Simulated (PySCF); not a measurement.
From one molecule to another.

First species: N-methylpropionamide, C4H9NO.
SMILES with atom numbers: `[CH3:1][CH2:2][C:3](=[O:4])[NH:5][CH3:6]` (hydrogens: H7, H8, H9 on C1; H10, H11 on C2; H12 on N5; H13, H14, H15 on C6)

Second species: C4H9NO.
SMILES with atom numbers: `[CH3:1][CH:2]([CH3:3])[C:4]([NH2:5])=[O:6]` (hydrogens: H7, H8, H9 on C1; H10 on C2; H11, H12, H13 on C3; H14, H15 on N5)

Cartesian coordinates in Å at the PBE0-D3(BJ)/def2-SVP level; atoms count from 1:
```
atom  x, y, z in Å
C1    -0.7848   -1.2913    0.2422
C2    -0.0959    0.0111   -0.1723
C3    -1.1012    1.1019   -0.5034
C4     0.8211    0.4672    0.9607
N5     2.0577   -0.0990    0.9597
O6     0.4625    1.2436    1.8220
H7    -1.4061   -1.1250    1.1359
H8    -1.4380   -1.6598   -0.5634
H9    -0.0567   -2.0817    0.4808
H10    0.5283   -0.1931   -1.0613
H11   -1.7970    0.7674   -1.2875
H12   -0.6023    2.0184   -0.8511
H13   -1.6759    1.3639    0.3965
H14    2.6914    0.1249    1.7156
H15    2.3640   -0.7245    0.2299
```

Levels: B3LYP/def2-SVPD for dipole moment, HOMO energy, LUMO energy, HOMO–LUMO gap, static isotropic polarisability and electronic spatial extent ⟨r²⟩ about the centre of nuclear charge; TDDFT B3LYP/def2-SVPD for lowest singlet excitation; TDA B3LYP/def2-SVPD for lowest triplet excitation (Tamm–Dancoff); ΔSCF B3LYP/def2-SVPD for vertical ionisation energy; PBE0-D3(BJ)/def2-SVP for rotational constant A and rotational constant C. Geometries: PBE0-D3(BJ)/def2-SVP. Each structure is a single optimised conformer of the isolated species, non-relativistic unless stated; the electronic structure was computed with PySCF and density fitting.

Dipoles, sizes and rotational constants follow the conformer. The torsions of the flexible species, by atom-mapped SMILES:
- `[CH3:1][CH2:2][C:3](=[O:4])[NH:5][CH3:6]`: C1–C2–C3–O4 -8°, C2–C3–N5–C6 179°
- `[CH3:1][CH:2]([CH3:3])[C:4]([NH2:5])=[O:6]`: C1–C2–C4–N5 85°, H–N5–C4–C2 -177°, H–N5–C4–C2 4°

```
                                                         property   column X   column Y
                                                    dipole moment     3.78 D     3.78 D
                                                      HOMO energy   -7.06 eV   -7.08 eV
                                                      LUMO energy    0.14 eV    0.07 eV
                                                    HOMO–LUMO gap    7.20 eV    7.15 eV
                                        lowest singlet excitation    5.69 eV    5.60 eV
                         lowest triplet excitation (Tamm–Dancoff)    5.21 eV    5.14 eV
                                  static isotropic polarisability    62.8 au    62.4 au
                                       vertical ionisation energy    9.45 eV    9.54 eV
electronic spatial extent ⟨r²⟩ about the centre of nuclear charge  724 bohr²  617 bohr²
                                            rotational constant A  9.364 GHz  4.896 GHz
                                            rotational constant C  1.757 GHz  2.316 GHz
```

Question: Which column belongs to which species?

Answer: Column X is the first species and column Y the second. The first has 15 atoms and 48 electrons, the second 15 and 48.

Question: How does each property change from the first species to the second?

Answer: dipole moment 0.00 D; HOMO energy -0.02 eV; LUMO energy -0.07 eV; HOMO–LUMO gap -0.05 eV; lowest singlet excitation -0.09 eV; lowest triplet excitation (Tamm–Dancoff) -0.07 eV; static isotropic polarisability -0.4 au; vertical ionisation energy +0.09 eV; electronic spatial extent ⟨r²⟩ about the centre of nuclear charge -107 bohr²; rotational constant A -4.468 GHz; rotational constant C +0.559 GHz.

On the first: The ΔSCF ionisation energy exceeds −ε(HOMO) by 2.39 eV with B3LYP. No computed singlet falls in the visible range (750 to 380 nm, 1.65 to 3.26 eV); S1 lies 2.43 eV above its blue end.

On the second: The vertical singlet–triplet gap S1 − T1 is 0.46 eV (TDDFT singlet less Tamm–Dancoff triplet; S1: HOMO→LUMO+1, weight 0.75; T1: HOMO→LUMO+1, weight 0.76). The 10 singlets span 5.60 to 8.26 eV, and their oscillator strengths add up to 0.26.

Wall times with 15 atoms in the input: PBE0-D3(BJ)/def2-SVP geometry optimisation (2 runs), 44 to 84 s each; TDDFT B3LYP/def2-SVPD (2 runs), 78 to 98 s each. They ran on one thread of Arm Neoverse V2 or Intel Xeon Platinum 8488C. This isn't a like-for-like benchmark. The hosts were shared with other jobs, which can slow a run.
